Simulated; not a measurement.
Input for the program: R-SVWN5/def2-TZVPPD on H2S (SMILES S). Files ending in .json are basis or fitting sets from the Basis Set Exchange.

Input:
```yaml
crystal:
  periodic: [false, false, false]
  atoms:
    - {symbol: S, position_ang: [-0.90400148, 0.61446653, 2.90848150]}
    - {symbol: H, position_ang: [0.38999690, 0.37991787, 3.18275159]}
    - {symbol: H, position_ang: [-1.21855490, -0.69004383, 2.97155344]}
basis:
  gaussian:
    orbitals: def2-TZVPPD.json
hamiltonian:
  xc: {name: SVWN5}
scf: {lower_state_search: off}
```

It printed:

```
WARN dft: RAYON_NUM_THREADS=1 ignored (pool sized by the plan → 1); use --threads N
Functional definition: SVWN5
these checks for a lower state are left out or cut short: stability, starts, cluster_reference, orbital_swaps, neighbouring_geometries, increment
integrals: 0.01 GiB planned
436 factors; their error is unknown
mean field: 0.15 GiB planned
mean field evaluation 1: about -10829.6110 eV, gradient 1.8e1 eV
mean field evaluation 2: about -10829.4126 eV, gradient 2.2e1 eV
mean field evaluation 4: about -10830.5044 eV, gradient 1.1e0 eV
mean field evaluation 8: about -10830.4965 eV, gradient 1.7e-3 eV
mean field -10830.49648578 eV, -398.0134046782 hartree, gradient 1.8e-6 eV, S^2 0.000000; 0 other end points of the search recorded, 0 dependent functions left out
reference -10830.49653198 eV, -398.0134063760 hartree; 9, 9 occupied and 76, 76 virtual orbitals, 436 factors
Total energy: -10830.49653198 eV, -398.0134063760 hartree
Checks for a lower state left out: stability, starts, cluster_reference, orbital_swaps, neighbouring_geometries, increment
```

The run converged.

Cost: roughly 0.4 core-seconds.
